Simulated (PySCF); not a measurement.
Isomers of C10H9N, from PySCF 2.14.0, PBE0-D3(BJ)/def2-SVP geometry optimisation, gas phase. One conformer each, no zero-point energy, no frequencies.

Question: Which isomer lies lower at this level?
A. `Cc1cccc2ccncc12` (8-methylisoquinoline): A = 1916, B = 1140, C = 717.8 MHz, dipole 2.39 D
B. `[cH:1]1[cH:2][cH:3][c:4](-[n:5]2[cH:6][cH:7][cH:8][cH:9]2)[cH:10][cH:11]1` with C3–C4–N5–C6 145° (N-phenylpyrrole): A = 3521, B = 705.4, C = 605.2 MHz, dipole 1.55 D

Answer: A. That is 8-methylisoquinoline, `CC1=C2C=NC=CC2=CC=C1`, 12.1 kcal/mol below the other.

```json
{"SMILES": "Cc1cccc2ccncc12", "mapped SMILES": "[CH3:1][c:2]1[cH:3][cH:4][cH:5][c:6]2[cH:7][cH:8][n:9][cH:10][c:11]12", "E (Eh)": "-440.43059", "relative (kcal/mol)": "0.0", "relative (kJ/mol)": "0.0", "dipole (D)": "2.39"}
{"SMILES": "c1ccc(-n2cccc2)cc1", "mapped SMILES": "[cH:1]1[cH:2][cH:3][c:4](-[n:5]2[cH:6][cH:7][cH:8][cH:9]2)[cH:10][cH:11]1", "E (Eh)": "-440.41134", "relative (kcal/mol)": "12.1", "relative (kJ/mol)": "50.6", "dipole (D)": "1.55"}
```

Run times: of two timed runs behind this (PBE0-D3(BJ)/def2-SVP geometry optimisation; inputs of 20 atoms), the shorter needed 2.1 min of wall time and the longer 5.8 min, on one thread of AMD EPYC 9R45 or Arm Neoverse N1. The hosts were shared with other jobs.
